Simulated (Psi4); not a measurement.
# [BF2]+ (SMILES F[B+]F): levels of theory compared

Wanted: a comparison of 4 runs (VSXC/cc-pCVTZ, AQCC/def2-SVPD, MP2-F12/aug-cc-pVDZ, CISD/6-31G*) of [BF2]+. 

Program for the calculation: Psi4 1.11.

7 further runs of the same task are left out: 5 that didn't finish, 2 set aside as unsound or not needed.

## 1. The structure to begin with

[BF2]+ has 3 atoms, charge +1, and is taken as a singlet. As SMILES, `F[B+]F`. The coordinates come from a GFN2-xTB relaxation.

Bond lengths: F1–B2 1.219 Å, B2–F3 1.219 Å. Angles: F1–B2–F3 179.9°.

## 2. A single-point energy at VSXC/cc-pCVTZ (run 1)

The input, input.inp:

```
memory 1600 mb

molecule system {
  1 1
  F      0.327370     1.133870     0.305680
  B      0.000740    -0.000320     0.000370
  F     -0.328120    -1.133550    -0.306050
  symmetry c1
  no_reorient
  no_com
}

set globals {
  basis    cc-pCVTZ
  scf_type pk
}

e, wfn = energy('vsxc', return_wfn=True)
```

Launch:

```
$ psi4 input.inp input.out -n 1
```

input.out:

```text
[...]
  Running in c1 symmetry.
[...]
  Nuclear repulsion =   56.645161755190429
[...]
  Multiplicity = 1
[...]
  Nalpha       = 11
  Nbeta        = 11
[...]
    Number of basis functions: 129
[...]
   @RKS iter   1:  -224.35342451756506    7.53078e-02   3.82875e-03 DIIS/ADIIS
[...]
   @RKS iter   6:  -224.41777758097385   -3.28629e-07   6.85240e-07 DIIS
[...]
  @RKS Final Energy:  -224.41777758097385
   => Energetics <=
    Nuclear Repulsion Energy =             56.6451617551904292
    One-Electron Energy =                -415.7146220943383810
    Two-Electron Energy =                 159.4859953168673030
    DFT Exchange-Correlation Energy =     -24.8343125586932096
    Empirical Dispersion Energy =           0.0000000000000000
    VV10 Nonlocal Energy =                  0.0000000000000000
    Total Energy =                       -224.4177775809738478
[...]
 Multipole Moments:
 ------------------------------------------------------------------------------------
     Multipole            Electronic (a.u.)      Nuclear  (a.u.)        Total (a.u.)
 ------------------------------------------------------------------------------------
 L = 1.  Multiply by 2.5417464519 to convert [e a0] to [Debye]
 Dipole X            :          0.0077449           -0.0057637            0.0019813
 Dipole Y            :         -0.0033614            0.0024188           -0.0009425
 Dipole Z            :          0.0037764           -0.0027968            0.0009796
 Magnitude           :                                                    0.0024028
[...]
```

Run time: 7.2 s. Hardware: 1 thread of Intel Xeon Platinum 8488C (Sapphire Rapids), shared host; peak memory 0.87 GiB.

## 3. A single-point energy at AQCC/def2-SVPD (Cholesky decomposition) (run 2)

The input, bf2.dat:

```
memory 1600 mb

molecule {
  1 1
  F      0.327370     1.133870     0.305680
  B      0.000740    -0.000320     0.000370
  F     -0.328120    -1.133550    -0.306050
}

set {
  basis def2-SVPD
  reference rhf
  scf_type cd
  freeze_core true
}

e, wfn = energy("aqcc", return_wfn=True)
```

Launch:

```
$ psi4 -n 1 bf2.dat bf2.out
```

bf2.out:

```text
[...]
  Running in cs symmetry.
[...]
  Nuclear repulsion =   56.645161755190436
[...]
  Multiplicity = 1
[...]
  Nalpha       = 11
  Nbeta        = 11
[...]
    Number of basis functions: 66
[...]
   @RHF iter   1:  -223.06755482321589   -2.12188e-01   7.90726e-03 ADIIS/DIIS
[...]
   @RHF iter   9:  -223.13246042396727   -3.89377e-12   6.14014e-09 DIIS
[...]
    Orbital Energies [Eh]
    ---------------------
    Doubly Occupied:
       1Ap   -26.711210     2Ap   -26.711084     3Ap    -8.177999
       4Ap    -2.024077     5Ap    -2.016941     6Ap    -1.179980
       7Ap    -1.178703     8Ap    -1.105846     1App   -1.105844
       9Ap    -1.048917     2App   -1.048915
[...]
  @RHF Final Energy:  -223.13246042396727
   => Energetics <=
    Nuclear Repulsion Energy =             56.6451617551904363
    One-Electron Energy =                -414.9362132709043181
    Two-Electron Energy =                 135.1585910917466151
    Total Energy =                       -223.1324604239672738
[...]
 Multipole Moments:
 ------------------------------------------------------------------------------------
     Multipole            Electronic (a.u.)      Nuclear  (a.u.)        Total (a.u.)
 ------------------------------------------------------------------------------------
 L = 1.  Multiply by 2.5417464519 to convert [e a0] to [Debye]
 Dipole X            :          0.0035155           -0.0003927            0.0031227
 Dipole Y            :         -0.0013776            0.0001522           -0.0012254
 Dipole Z            :          0.0000000            0.0000000            0.0000000
 Magnitude           :                                                    0.0033546
[...]
      * SCS-MP2 total energy:                 -223.559805181522
[...]
      * MP2 total energy:                     -223.577858763094
[...]
```

Run time: 3.3 s. Hardware: 1 thread of Intel Xeon Platinum 8488C (Sapphire Rapids), shared host; peak memory 0.28 GiB.

Run 3 isn't shown in full; the table further down has it.

## 4. A single-point energy at CISD/6-31G(d) (DKH2, Cholesky decomposition, Cartesian functions) (run 4)

The input, job.py:

```python
import psi4

psi4.set_memory('1600 MB')
psi4.set_num_threads(1)
psi4.core.set_output_file('output.dat', False)

mol = psi4.geometry("""
1 1
F      0.61863964     2.14270376     0.57765148
B      0.00139840    -0.00060471     0.00069920
F     -0.62005694    -2.14209905    -0.57835068
units bohr
symmetry c1
""")

psi4.set_options({
    'basis': '6-31G*',
    'scf_type': 'cd',
    'freeze_core': True,
    'relativistic': 'dkh',
    'dkh_order': 2,
})

e_tot, wfn = psi4.energy('cisd', return_wfn=True)
print('E =', round(e_tot, 9))
```

Launch:

```
$ python job.py
```

output.dat:

```text
[...]
  Running in c1 symmetry.
[...]
  Nuclear repulsion =   56.645161772675138
[...]
  Multiplicity = 1
[...]
  Nalpha       = 11
  Nbeta        = 11
[...]
    Number of basis functions: 45
[...]
   @RHF iter   1:  -223.41392031987323   -2.02296e-01   8.60380e-03 ADIIS/DIIS
[...]
   @RHF iter   9:  -223.47635562071628   -1.47793e-12   3.44784e-09 DIIS
[...]
  @RHF Final Energy:  -223.47635562071628
   => Energetics <=
    Nuclear Repulsion Energy =             56.6451617726751380
    One-Electron Energy =                -415.5139630421261927
    Two-Electron Energy =                 135.3924456487347925
    Total Energy =                       -223.4763556207162765
[...]
 Multipole Moments:
 ------------------------------------------------------------------------------------
     Multipole            Electronic (a.u.)      Nuclear  (a.u.)        Total (a.u.)
 ------------------------------------------------------------------------------------
 L = 1.  Multiply by 2.5417464519 to convert [e a0] to [Debye]
 Dipole X            :          0.0034388           -0.0003927            0.0030461
 Dipole Y            :         -0.0013777            0.0001522           -0.0012255
 Dipole Z            :          0.0000000           -0.0000000            0.0000000
 Magnitude           :                                                    0.0032833
[...]
      * SCS-MP2 total energy:                 -223.860665658757
[...]
      * MP2 total energy:                     -223.877775658586
[...]
      * CISD total energy:                    -223.849809424369
[...]
```

The script printed:

```text
E = -223.849809424
```

Run time: 2.3 s. Hardware: 1 thread of Intel Xeon Platinum 8488C (Sapphire Rapids), shared host; peak memory 0.23 GiB.

## 5. Overview of the runs

```
run                                                                   level  integrals  integral approximation  energy (Eh)  HOMO energy (eV)  LUMO energy (eV)  HOMO–LUMO gap (eV)  wall time
  1                                                           VSXC/cc-pCVTZ         pk                    none  -224.417778            -20.84             -9.05               11.79      7.2 s
  2                                 AQCC/def2-SVPD (Cholesky decomposition)         cd                Cholesky  -223.577002            -28.54             -5.10               23.44      3.3 s
  3  MP2-F12/aug-cc-pVDZ (density fitting, density fitting for correlation)         df       program's default  -224.011808            -28.39             -5.13               23.26      6.6 s
  4         CISD/6-31G* (DKH2, Cholesky decomposition, Cartesian functions)         cd                Cholesky  -223.849809            -28.27             -4.03               24.24      2.3 s
```

## 6. What came out

| quantity | value |
| --- | --- |
| run 4: total energy | -223.84981 Eh |
| run 4: HOMO energy (Hartree–Fock orbitals) | -28.27 eV |
| run 4: LUMO energy (Hartree–Fock orbitals) | -4.03 eV |
| run 4: HOMO–LUMO gap (Hartree–Fock orbitals) | 24.24 eV |
| run 4: correlation energy (3 core orbitals frozen) | -373.5 mEh |

All runs together took 19 s, the longest 7.2 s.
